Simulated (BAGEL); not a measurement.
**C3H4ClF (SMILES C/C(F)=C\Cl): B3LYP/cc-pVDZ (density fitting with qzvpp-jkfit)**

What is the energy change on altering one bond length of C3H4ClF at B3LYP/cc-pVDZ (density fitting with qzvpp-jkfit)? 

The calculation is run with BAGEL 1.2.2.

## Step 1: The structure to begin with

C3H4ClF: 9 atoms, total charge 0, spin state singlet. As SMILES, `C/C(F)=C\Cl`. Geometry: relaxed at GFN2-xTB.

Bond lengths: C1–C2 1.488 Å, C2–F3 1.352 Å, C2–C4 1.326 Å, C4–Cl5 1.714 Å, C1–H6 1.089 Å, C1–H7 1.086 Å, C1–H8 1.089 Å, C4–H9 1.077 Å. Some angles: C1–C2–F3 114.8°, C1–C2–C4 127.8°, F3–C2–C4 117.4°, C2–C4–Cl5 121.1°, C2–C1–H6 110.3°, C2–C1–H7 109.6°, C2–C1–H8 110.3°, C2–C4–H9 123.2°, Cl5–C4–H9 115.7°, H6–C1–H7 109.3°.

## Step 2: The energy at B3LYP/cc-pVDZ (density fitting with qzvpp-jkfit)

Contents of calc.json:

```json
{ "bagel" : [

{
  "title" : "molecule",
  "basis" : "cc-pvdz.json",
  "df_basis" : "qzvpp-jkfit",
  "angstrom" : true,
  "geometry" : [
    { "atom" : "C", "xyz" : [   -0.140970,   -1.122640,   -0.219010 ] },
    { "atom" : "C", "xyz" : [    0.519750,    0.191320,    0.009940 ] },
    { "atom" : "F", "xyz" : [    1.869600,    0.167990,   -0.067980 ] },
    { "atom" : "C", "xyz" : [   -0.056480,    1.355560,    0.276800 ] },
    { "atom" : "Cl", "xyz" : [   -1.760720,    1.494330,    0.397310 ] },
    { "atom" : "H", "xyz" : [   -0.712410,   -1.417110,    0.659810 ] },
    { "atom" : "H", "xyz" : [    0.612040,   -1.877480,   -0.426680 ] },
    { "atom" : "H", "xyz" : [   -0.828690,   -1.058450,   -1.060600 ] },
    { "atom" : "H", "xyz" : [    0.497880,    2.266470,    0.430410 ] }
  ]
},
{ "title" : "ks", "xc_func" : "b3lyp" },
{ "title" : "print", "file" : "orbitals.molden", "orbitals" : true }

]}
```

The basis set cc-pVDZ is read from a file made from the Basis Set Exchange's data (not shown).

Command:

```sh
$ BAGEL_NUM_THREADS=1 BAGEL calc.json > calc.out
```

Output:

```text
* using 1 threads per process

  ===============================================================
  ===============================================================

  *** Geometry ***

  { "atom" : "C", "xyz" : [     -0.266395,     -2.121482,     -0.413869 ] },
  { "atom" : "C", "xyz" : [      0.982185,      0.361542,      0.018784 ] },
  { "atom" : "F", "xyz" : [      3.533032,      0.317455,     -0.128464 ] },
  { "atom" : "C", "xyz" : [     -0.106732,      2.561637,      0.523076 ] },
  { "atom" : "Cl", "xyz" : [     -3.327279,      2.823874,      0.750807 ] },
  { "atom" : "H", "xyz" : [     -1.346260,     -2.677950,      1.246860 ] },
  { "atom" : "H", "xyz" : [      1.156588,     -3.547923,     -0.806308 ] },
  { "atom" : "H", "xyz" : [     -1.565997,     -2.000181,     -2.004244 ] },
  { "atom" : "H", "xyz" : [      0.940857,      4.283008,      0.813357 ] },

  Number of auxiliary basis functions:      502

  Since a DF basis is specified, we compute 2- and 3-index integrals:
    o Being stored without compression. Storage requirement is 0.035 GB

  Number of basis functions:       94
  Number of electrons      :       48

    * METHOD: MOLECULE                             0.28

  *** Kohn-Sham DFT ***

    * Removing 17704 points whose weight is below 1.00e-10
    * Grid points: 116450

  === Nuclear Repulsion ===
   211.7019076763

       - DIIS with orbital gradients will be used.

  === KS iteration (b3lyp / cc-pvdz.json) ===
      0       -640.43866042          0.09606822           0.47
      1       -562.53341994          0.16338141           0.48
      2       -602.71706454          0.12681484           0.49
      3       -666.35543523          0.10858220           0.48
      4       -672.28540413          0.08358566           0.49
      5       -671.82085295          0.06882898           0.47
      6       -675.82747343          0.03863069           0.48
      7       -674.42993453          0.05367982           0.46
      8       -675.56913545          0.04096378           0.46
      9       -676.75406492          0.00410144           0.46
     10       -676.76240228          0.00252789           0.47
     11       -676.76738268          0.00068793           0.48
     12       -676.76767783          0.00017330           0.49
     13       -676.76769264          0.00005054           0.50
     14       -676.76769402          0.00002535           0.49
     15       -676.76769448          0.00000761           0.47
     16       -676.76769453          0.00000312           0.47
     17       -676.76769453          0.00000091           0.46
     18       -676.76769453          0.00000023           0.48
     19       -676.76769453          0.00000007           0.47
     20       -676.76769453          0.00000002           0.47
     21       -676.76769453          0.00000001           0.47
     22       -676.76769453          0.00000000           0.47
    * SCF iteration converged.

    * Permanent dipole moment:
           (    0.033449,     0.342197,     0.066714) a.u.

    * METHOD: KS                                  11.70

    * METHOD: PRINT                                0.02

  ===============================================================
```

Wall time 12 s (1 thread of Arm Neoverse V1, shared host); peak memory 0.51 GiB.

## Step 3: The distorted shape, same level

Contents of job.json:

```json
{ "bagel": [

{
  "title": "molecule",
  "basis": "cc-pvdz.json",
  "df_basis": "qzvpp-jkfit",
  "angstrom": true,
  "geometry": [
    { "atom": "C", "xyz": [      -0.743346,      -0.518800,      -0.052883 ] },
    { "atom": "C", "xyz": [      -0.082626,       0.795160,       0.176067 ] },
    { "atom": "F", "xyz": [       1.267224,       0.771830,       0.098147 ] },
    { "atom": "C", "xyz": [      -0.658856,       1.959400,       0.442927 ] },
    { "atom": "Cl", "xyz": [      -2.363096,       2.098170,       0.563437 ] },
    { "atom": "H", "xyz": [      -1.314786,      -0.813270,       0.825937 ] },
    { "atom": "H", "xyz": [       0.612040,      -1.877480,      -0.426680 ] },
    { "atom": "H", "xyz": [      -1.431066,      -0.454610,      -0.894473 ] },
    { "atom": "H", "xyz": [      -0.104496,       2.870310,       0.596537 ] }
  ]
},

{ "title": "ks", "xc_func": "b3lyp" },

{ "title": "print", "file": "orbitals.molden", "orbitals": true }

]}
```

The basis set cc-pVDZ is read from a file made from the Basis Set Exchange's data (not shown).

Command:

```sh
$ BAGEL_NUM_THREADS=1 BAGEL job.json > job.out
```

Output:

```text
* using 1 threads per process

  ===============================================================
  ===============================================================

  *** Geometry ***

  { "atom" : "C", "xyz" : [     -1.404720,     -0.980390,     -0.099934 ] },
  { "atom" : "C", "xyz" : [     -0.156141,      1.502635,      0.332718 ] },
  { "atom" : "F", "xyz" : [      2.394706,      1.458547,      0.185471 ] },
  { "atom" : "C", "xyz" : [     -1.245057,      3.702729,      0.837011 ] },
  { "atom" : "Cl", "xyz" : [     -4.465604,      3.964967,      1.064742 ] },
  { "atom" : "H", "xyz" : [     -2.484585,     -1.536858,      1.560795 ] },
  { "atom" : "H", "xyz" : [      1.156588,     -3.547923,     -0.806308 ] },
  { "atom" : "H", "xyz" : [     -2.704323,     -0.859088,     -1.690309 ] },
  { "atom" : "H", "xyz" : [     -0.197469,      5.424100,      1.127292 ] },

  Number of auxiliary basis functions:      502

  Since a DF basis is specified, we compute 2- and 3-index integrals:
    o Being stored without compression. Storage requirement is 0.035 GB

  Number of basis functions:       94
  Number of electrons      :       48

    * METHOD: MOLECULE                             0.29

  *** Kohn-Sham DFT ***

    * Removing 16852 points whose weight is below 1.00e-10
    * Grid points: 117302

  === Nuclear Repulsion ===
   209.0464526658

       - DIIS with orbital gradients will be used.

  === KS iteration (b3lyp / cc-pvdz.json) ===
      0       -641.08633179          0.09457090           0.47
      1       -565.94034011          0.14642571           0.47
      2       -604.32124904          0.12483657           0.48
      3       -668.42023563          0.09535578           0.48
      4       -675.58959193          0.03623794           0.52
      5       -673.43222013          0.04947352           0.50
      6       -674.85236743          0.03844119           0.48
      7       -675.36292154          0.03116033           0.47
      8       -675.85049967          0.03515403           0.48
      9       -676.50035307          0.01138858           0.47
     10       -676.58909142          0.00855173           0.45
     11       -676.62819073          0.00442167           0.46
     12       -676.64029296          0.00121313           0.47
     13       -676.64145092          0.00070600           0.49
     14       -676.64179132          0.00024549           0.50
     15       -676.64181453          0.00018841           0.49
     16       -676.64184483          0.00007932           0.50
     17       -676.64184982          0.00001507           0.47
     18       -676.64184992          0.00000955           0.47
     19       -676.64184998          0.00000283           0.49
     20       -676.64184998          0.00000209           0.46
     21       -676.64184998          0.00000086           0.48
     22       -676.64184998          0.00000031           0.48
     23       -676.64184998          0.00000032           0.48
     24       -676.64184998          0.00000003           0.49
     25       -676.64184998          0.00000001           0.50
     26       -676.64184998          0.00000000           0.48
    * SCF iteration converged.

    * Permanent dipole moment:
           (    0.194848,     0.101753,     0.006056) a.u.

    * METHOD: KS                                  13.77

    * METHOD: PRINT                                0.02

  ===============================================================
```

Wall time 14 s (1 thread of Arm Neoverse V1, shared host); peak memory 0.52 GiB.

## Step 4: Results

At B3LYP/cc-pVDZ (density fitting with qzvpp-jkfit):

| quantity | value |
| --- | --- |
| first shape: total energy | -676.76769 Eh |
| first shape: dipole moment | 0.89 D |
| first shape: HOMO energy | -6.64 eV |
| first shape: LUMO energy | 0.15 eV |
| first shape: HOMO–LUMO gap | 6.79 eV |
| distorted shape: total energy | -676.64185 Eh |
| distorted shape: dipole moment | 0.56 D |
| distorted shape: HOMO energy | -6.82 eV |
| distorted shape: LUMO energy | -2.47 eV |
| distorted shape: HOMO–LUMO gap | 4.35 eV |
| energy change with the C1–H7 bond stretched from 1.086 to 1.955 Å | 3.424 eV |

**Reading.** With the C1–H7 bond stretched from 1.086 to 1.955 Å the energy rises by 3.42 eV (330 kJ/mol). The first shape isn't relaxed at this level, so the change isn't measured from a minimum. A restricted reference can't describe the breaking bond well at this length.
